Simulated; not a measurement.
# How the equilibrium lattice constant a of bcc Y (model structure) moves with the method

No measured value is used here.

```
level (code)     value (Å)
---------------  ---------
LDA         3.915
PBE         4.044
rVV10       4.032
r²SCAN      4.071
HSE06           …
```

What belongs in the gaps?


- HSE06, value (Å): 4.097

HSE06: hybrids on metals are sensitive to the k mesh and can open a false gap. K meshes differ between the levels. The program's density-functional and Hartree–Fock values are scalar-relativistic unless marked +SOC, with PAW data made under PBE.

A model structure was made by putting elements into a prototype or built by hand; it is no filed structure, need not be a known phase, and can be a saddle point held by its symmetry.
